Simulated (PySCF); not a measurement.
# C5H10S: magnetic properties

Aim: compute the magnetic properties of C5H10S (`C[C@@H]1CC[C@H]1S`).

Computed with PySCF 2.14.0 and routines of our own; the level stands in each step. Atoms count from 0.

## Step 1: The starting structure

16 atoms, charge 0, multiplicity 1; geometry from: GFN2-xTB.

## Step 2: Magnetic properties: GIAO HF/pcSseg-1

Job settings and geometry (Å):

```
{"job": {"kind": "mag", "xc": "HF", "basis": "pcSseg-1", "isotopologues": 2}, "charge": 0, "multiplicity": 1}
C     -1.638621    -1.068945     0.139277
C     -0.186926    -0.705653    -0.099771
C      0.686187    -0.393798     1.131453
C      1.216803     0.860831     0.421346
C      0.095545     0.714195    -0.614975
S      0.564177     0.814112    -2.378421
H     -2.119094    -0.325776     0.772877
H     -2.175080    -1.118186    -0.805851
H     -1.709959    -2.038226     0.627781
H      0.282883    -1.450818    -0.744695
H      1.426283    -1.144392     1.397205
H      0.087277    -0.156104     2.008158
H      2.202182     0.710416    -0.014764
H      1.216549     1.786143     0.994456
H     -0.738411     1.397871    -0.457723
H      0.782604     2.127273    -2.387763
```

With the program's defaults for keys left out, this is: GIAO HF/pcSseg-1 magnetisability, rotational g tensor and spin-rotation constants, non-relativistic, gas phase.

Started as:

```console
OMP_NUM_THREADS=1 python excited_run.py task.json out
```

This one command runs all jobs of the session in turn.

Standard output:

```text
final grid: 121512 points
cycle   1  E = -592.5247727959  dE =  1.340e+00  |g| = 4.458e-01  |ddm| = 3.430e+00
cycle   2  E = -592.5918366123  dE = -6.706e-02  |g| = 1.854e-01  |ddm| = 6.176e-01
cycle   3  E = -592.6004568922  dE = -8.620e-03  |g| = 7.097e-02  |ddm| = 2.675e-01
cycle   4  E = -592.6021495350  dE = -1.693e-03  |g| = 1.068e-02  |ddm| = 1.034e-01
cycle   5  E = -592.6021968520  dE = -4.732e-05  |g| = 3.108e-03  |ddm| = 1.994e-02
cycle   6  E = -592.6022029104  dE = -6.058e-06  |g| = 1.031e-03  |ddm| = 1.008e-02
cycle   7  E = -592.6022036791  dE = -7.687e-07  |g| = 3.102e-04  |ddm| = 3.399e-03
cycle   8  E = -592.6022037589  dE = -7.980e-08  |g| = 7.678e-05  |ddm| = 1.181e-03
cycle   9  E = -592.6022037631  dE = -4.173e-09  |g| = 2.503e-05  |ddm| = 2.252e-04
cycle  10  E = -592.6022037635  dE = -4.532e-10  |g| = 8.338e-06  |ddm| = 7.133e-05
converged SCF energy = -592.6022037635

Magnetisability tensor (1e-30 J/T^2)
    -1243.32      -86.73      -40.91
      -86.73    -1271.47       75.19
      -40.91       75.19    -1344.14
isotropic -1286.31   principal values   -1392.69  -1328.36  -1137.89
isotropic susceptibility -77.463 1e-6 cm^3/mol

Inertial axes            a          b          c
rot. const./GHz      4.3176     2.1248     1.5754
chi total           -83.212    -79.921    -69.257
chi diamagnetic    -401.553   -668.927   -876.294
chi paramagnetic    318.341    589.006    807.037
quadrupole/D A       -0.827     -1.360      2.187
g nuclear            0.6466     0.5854     0.5860
g electronic        -0.6457    -0.5879    -0.5973
g total              0.0009    -0.0025    -0.0113

Spin-rotation constants (kHz, H = +C I.J)
atom  isotope        aa         bb         cc
  6     1H       -0.447     -0.228      0.005
  7     1H       -0.296     -0.034     -0.180
  8     1H       -0.094     -0.226     -0.117
  9     1H       -0.440     -0.232      0.033
 10     1H       -0.421     -0.188      0.001
 11     1H       -0.129     -0.244     -0.085
 12     1H       -0.321     -0.153     -0.067
 13     1H       -0.488     -0.123     -0.023
 14     1H       -0.506     -0.213      0.060
 15     1H       -0.395     -0.167     -0.078
  0    13C*       0.616      0.274      0.218
  1    13C*       0.573      0.374      0.244
  2    13C*       0.694      0.240      0.228
  3    13C*       0.573      0.332      0.247
  4    13C*       0.728      0.317      0.256
  5    33S*       0.461      0.531      0.433
* in the singly substituted isotopologue

Isotopologues: g along a, b, c
2H    at 6,7,8,9,10,11,     0.0003    -0.0021    -0.0098
13C   at 0                  0.0007    -0.0024    -0.0111
```

Run time: 9.9 s. Hardware: 1 thread of Intel Xeon Platinum 8488C, shared host; peak memory 0.7 GiB.

Key values:

```csv
quantity,value
magnetisability,-1286·10⁻³⁰ J/T²
molar susceptibility,-77.5·10⁻⁶ cm³/mol
"rotational g (a, b, c)","0.0009, -0.0025, -0.0113"
```

## Step 3: Magnetic properties: GIAO B97-D/6-31G*

The job, as its differences from that of step 2:

```diff
@@ -1,2 +1,2 @@
-{"job": {"kind": "mag", "xc": "HF", "basis": "pcSseg-1", "isotopologues": 2}, "charge": 0, "multiplicity": 1}
+{"job": {"kind": "mag", "xc": "B97-D", "basis": "6-31G*", "scf": {"guess": "sap", "level_shift": 0.1}}, "charge": 0, "multiplicity": 1}
 C     -1.638621    -1.068945     0.139277
```

Level: GIAO B97-D/6-31G* magnetisability, rotational g tensor and spin-rotation constants, non-relativistic, gas phase.

Standard output:

```text
final grid: 121512 points
cycle   1  E = -497.0989550810  dE =  8.604e+01  |g| = 1.013e+01  |ddm| = 5.141e+01
cycle   2  E = -360.1284268565  dE =  1.370e+02  |g| = 1.460e+01  |ddm| = 5.434e+01
cycle   3  E = -572.2196871512  dE = -2.121e+02  |g| = 6.720e+00  |ddm| = 1.981e+01
cycle   4  E = -580.8961853099  dE = -8.676e+00  |g| = 5.577e+00  |ddm| = 2.732e+01
cycle   5  E = -584.4558814504  dE = -3.560e+00  |g| = 4.471e+00  |ddm| = 2.719e+01
cycle   6  E = -594.1508045106  dE = -9.695e+00  |g| = 1.079e+00  |ddm| = 9.500e+00
cycle   7  E = -594.4458920499  dE = -2.951e-01  |g| = 5.597e-01  |ddm| = 1.747e+00
cycle   8  E = -594.5121597859  dE = -6.627e-02  |g| = 2.741e-01  |ddm| = 7.769e-01
cycle   9  E = -594.5342680108  dE = -2.211e-02  |g| = 1.128e-01  |ddm| = 3.437e-01
cycle  10  E = -594.5383095671  dE = -4.042e-03  |g| = 5.714e-02  |ddm| = 2.342e-01
cycle  11  E = -594.5391241572  dE = -8.146e-04  |g| = 1.286e-02  |ddm| = 6.111e-02
cycle  12  E = -594.5391705466  dE = -4.639e-05  |g| = 3.146e-03  |ddm| = 1.913e-02
cycle  13  E = -594.5391735769  dE = -3.030e-06  |g| = 6.487e-04  |ddm| = 4.774e-03
cycle  14  E = -594.5391737010  dE = -1.241e-07  |g| = 2.387e-04  |ddm| = 1.287e-03
cycle  15  E = -594.5391737153  dE = -1.431e-08  |g| = 5.760e-05  |ddm| = 2.800e-04
cycle  16  E = -594.5391737162  dE = -8.824e-10  |g| = 1.626e-05  |ddm| = 1.011e-04
level shift removed, Fock matrix diagonalised once more
converged SCF energy = -594.5391737162

Magnetisability tensor (1e-30 J/T^2)
    -1162.62      -81.19      -35.44
      -81.19    -1185.58       71.76
      -35.44       71.76    -1264.56
isotropic -1204.25   principal values   -1308.16  -1240.39  -1064.21
isotropic susceptibility -72.522 1e-6 cm^3/mol

Inertial axes            a          b          c
rot. const./GHz      4.3176     2.1248     1.5754
chi total           -78.243    -74.653    -64.669
chi diamagnetic    -398.888   -666.347   -873.466
chi paramagnetic    320.645    591.694    808.796
quadrupole/D A       -0.783     -1.171      1.955
g nuclear            0.6466     0.5854     0.5860
g electronic        -0.6504    -0.5906    -0.5986
g total             -0.0038    -0.0052    -0.0126

Spin-rotation constants (kHz, H = +C I.J)
atom  isotope        aa         bb         cc
  6     1H       -0.453     -0.235      0.011
  7     1H       -0.302     -0.027     -0.187
  8     1H       -0.086     -0.233     -0.121
  9     1H       -0.437     -0.232      0.044
 10     1H       -0.428     -0.191      0.006
 11     1H       -0.119     -0.250     -0.083
 12     1H       -0.327     -0.152     -0.065
 13     1H       -0.500     -0.121     -0.019
 14     1H       -0.501     -0.209      0.072
 15     1H       -0.416     -0.173     -0.080
  0    13C*       0.634      0.282      0.224
  1    13C*       0.616      0.393      0.267
  2    13C*       0.729      0.257      0.240
  3    13C*       0.607      0.351      0.263
  4    13C*       0.774      0.347      0.292
  5    33S*       0.576      0.571      0.459
* in the singly substituted isotopologue
```

Wall time 23 s (1 thread of Intel Xeon Platinum 8488C, shared host); peak memory 0.46 GiB.

From this job:

```csv
quantity,value
magnetisability,-1204·10⁻³⁰ J/T²
molar susceptibility,-72.5·10⁻⁶ cm³/mol
"rotational g (a, b, c)","-0.0038, -0.0052, -0.0126"
```

## Step 4: Magnetic properties: common gauge origin HF/pcSseg-0

The job, as its differences from that of step 3:

```diff
@@ -1,2 +1,2 @@
-{"job": {"kind": "mag", "xc": "B97-D", "basis": "6-31G*", "scf": {"guess": "sap", "level_shift": 0.1}}, "charge": 0, "multiplicity": 1}
+{"job": {"kind": "mag", "xc": "HF", "basis": "pcSseg-0", "gauge": [0, 0, 0]}, "charge": 0, "multiplicity": 1}
 C     -1.638621    -1.068945     0.139277
```

With the program's defaults for keys left out, this is: common gauge origin HF/pcSseg-0 magnetisability, rotational g tensor and spin-rotation constants, non-relativistic, gas phase.

Standard output:

```text
final grid: 121512 points
cycle   1  E = -591.5810231306  dE =  1.316e+00  |g| = 4.159e-01  |ddm| = 3.938e+00
cycle   2  E = -591.6415544386  dE = -6.053e-02  |g| = 1.826e-01  |ddm| = 1.183e+00
cycle   3  E = -591.6498956626  dE = -8.341e-03  |g| = 4.609e-02  |ddm| = 3.873e-01
cycle   4  E = -591.6507917531  dE = -8.961e-04  |g| = 6.181e-03  |ddm| = 1.574e-01
cycle   5  E = -591.6508089334  dE = -1.718e-05  |g| = 1.896e-03  |ddm| = 2.193e-02
cycle   6  E = -591.6508105299  dE = -1.596e-06  |g| = 4.331e-04  |ddm| = 6.866e-03
cycle   7  E = -591.6508106553  dE = -1.254e-07  |g| = 1.106e-04  |ddm| = 1.988e-03
cycle   8  E = -591.6508106647  dE = -9.449e-09  |g| = 3.886e-05  |ddm| = 4.550e-04
cycle   9  E = -591.6508106659  dE = -1.193e-09  |g| = 9.283e-06  |ddm| = 2.199e-04
cycle  10  E = -591.6508106660  dE = -8.276e-11  |g| = 3.446e-06  |ddm| = 5.319e-05
converged SCF energy = -591.6508106660

Magnetisability tensor (1e-30 J/T^2)
    -7899.74     1300.72     -542.05
     1300.72    -8133.54    -1782.36
     -542.05    -1782.36    -5225.99
isotropic -7086.42   principal values   -9583.11  -7597.91  -4078.25
isotropic susceptibility -426.754 1e-6 cm^3/mol

Inertial axes            a          b          c
rot. const./GHz      4.3176     2.1248     1.5754
chi total          -245.657   -457.585   -577.021
chi diamagnetic    -402.891   -670.216   -877.679
chi paramagnetic    157.233    212.631    300.658
quadrupole/D A       -0.826     -1.442      2.268
g nuclear            0.6466     0.5854     0.5860
g electronic        -0.3189    -0.2122    -0.2225
g total              0.3277     0.3732     0.3634

Spin-rotation constants (kHz, H = +C I.J)
atom  isotope        aa         bb         cc
  6     1H       -0.901      0.012     -0.144
  7     1H        1.139     -0.942     -0.297
  8     1H       -0.129      0.472      0.511
  9     1H       -0.716     -0.999     -0.899
 10     1H       -0.005      0.042      0.134
 11     1H       -0.883      0.172      0.190
 12     1H        0.056     -0.900     -0.294
 13     1H        0.659     -0.426      0.033
 14     1H       -0.669     -0.878     -0.885
 15     1H       -1.196      0.867      0.566
  0    13C*       0.274      0.093      0.061
  1    13C*      -0.172     -0.012     -0.164
  2    13C*       0.261      0.004      0.035
  3    13C*       0.199      0.001     -0.004
  4    13C*       0.132     -0.245     -0.250
  5    33S*       0.578      0.553      0.496
* in the singly substituted isotopologue
```

Wall time 1 s (1 thread of Intel Xeon Platinum 8488C, shared host); peak memory 0.34 GiB.

The run ended normally, but its values are not to be used for the molecule: a common gauge origin replaces GIAOs, so the magnetic properties depend on where the origin lies.

## Step 5: The levels compared

```csv
level,ξ (10⁻³⁰ J/T²),g(a),g(b),gap (eV),functions,time
GIAO HF/pcSseg-1,-1286,0.0009,-0.0025,13.41,159,9.9 s
GIAO B97-D/6-31G*,-1204,-0.0038,-0.0052,5.31,108,23 s
```

## Step 6: What came out

```
                                         quantity                               value
       magnetisability (step 2, GIAO HF/pcSseg-1)                    -1286·10⁻³⁰ J/T²
  molar susceptibility (step 2, GIAO HF/pcSseg-1)                  -77.5·10⁻⁶ cm³/mol
rotational g (a, b, c) (step 2, GIAO HF/pcSseg-1)            0.0009, -0.0025, -0.0113
                  magnetisability over the levels           -1286 to -1204·10⁻³⁰ J/T²
                                             runs  0 failed, 1 ended on unsound input
```

In words: The magnetisability spreads by 6.6 % over 2 levels, from GIAO HF/pcSseg-1 (9.9 s) to GIAO B97-D/6-31G* (23 s); the runs took 9.9 s to 23 s. Two levels can agree by chance, so this spread shows no convergence. Vibrational averaging and real surroundings are missing from these values.
